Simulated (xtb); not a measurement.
HLi, charge -1, doublet, at the geometry of the source list (GFN-xTB shapes and energies of metal compounds can be far from the true ones) (a state made from the parent by changing its charge; the spin is typed, not shown lowest). The Li–H distance in this geometry is much shorter than the real bond length of LiH or its anion, and it is not relaxed with GFN0-xTB: the gradient norm there is 0.034 hartree/bohr, so the frequency and zero-point energy are not those of a minimum.

Input for xtb:
```
$ xtb mol.xyz --gfn 0 --chrg -1 --uhf 1 --hess --json

# file mol.xyz
2

Li     0.38270000     0.11610000    -0.55960000
H     -0.38270000    -0.11610000     0.55960000
```

What does this run give for the zero-point energy, partial charges in atom order, harmonic frequencies (imaginary ones negative)?


| Property | Result |
|---|---|
| zero-point energy | 1.5 kcal/mol |
| partial charges in atom order | Li1 0.00, H2 -1.00 |
| harmonic frequencies (imaginary ones negative) | 1042 cm⁻¹ |
